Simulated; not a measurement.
## Lattice constants (Å) in related cells

A. MoSi2 (I4/mmm)
B. WSi2 (I4/mmm)

Plane-wave PAW calculations with the program, its PAW set soft_1. Each column's cells are at rest at that level. The structures are the rest points that the relaxations reached, not proven lowest. Distinct lengths of the conventional cell; for sheets those of the run's cell.

```
system           PBE  r2SCAN (own geometry)
------  ------------  ---------------------
A       3.217, 7.874           3.202, 7.820
B       3.229, 7.869           3.212, 7.808
```

With PBE the first length of B exceeds that of A by 0.012 Å. With r2SCAN (own geometry) the first length of B exceeds that of A by 0.01 Å.
